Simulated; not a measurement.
Stretching the C1–H3 bond in CH2O (SMILES C=O) (multiplicity 1 held, fragments rigid). Energies count from the point at 1.108 Å.
Geometry at that point (charge 0, multiplicity 1):
```xyz
4

C     -0.51671     0.09830     0.00048
O      0.66103    -0.12576    -0.00061
H     -1.26945    -0.71409     0.00073
H     -0.91856     1.13034     0.00130
```

R- and RO- levels are restricted; in cc, def2 and unpolarised 6-31G sets they are followed outwards from rest. Unrestricted levels (U-) break spin symmetry where that is lower. Active spaces are followed from a long bond inwards. Curves can end on different states.

Cores are frozen in the correlated methods. At so long a bond the closed-shell reference fails, and restricted coupled cluster can end too high or, with a perturbative correction, turn over, so the R-CCSDT and R-CCSDT(Q) values carry that failure of the method and should not be read as the bond's true energy.

The values were computed with an electronic-structure code.

```csv
level,energy at R = 3.544 Å (eV)
U-MP2/cc-pVDZ,3.785
U-CCSD/cc-pVDZ,3.919
U-CCSD(T)/cc-pVDZ,3.890
R-CCSDT/cc-pVDZ,3.932
R-CCSDT(Q)/cc-pVDZ,3.814
"CASSCF(2,2)/cc-pVDZ",3.871
"SC-NEVPT2 on CASSCF(2,2)/cc-pVDZ",?
"FIC-NEVPT4(SD) on CASSCF(2,2)/cc-pVDZ",3.873
"FIC-MRCISD+Q on CASSCF(2,2)/cc-pVDZ",3.902
```

Q: Fill in the missing entries.

A: 
- SC-NEVPT2 on CASSCF(2,2)/cc-pVDZ, energy at R = 3.544 Å (eV): 3.678

Doubts at one or more of the structures used: a spin-contaminated determinant (U-MP2/cc-pVDZ, U-CCSD/cc-pVDZ, U-CCSD(T)/cc-pVDZ); other coupled-cluster roots lie near (R-CCSDT/cc-pVDZ, R-CCSDT(Q)/cc-pVDZ); T1 above 0.05 (R-CCSDT/cc-pVDZ, R-CCSDT(Q)/cc-pVDZ); a restricted determinant that unrestricted orbitals would lower (R-CCSDT/cc-pVDZ, R-CCSDT(Q)/cc-pVDZ).
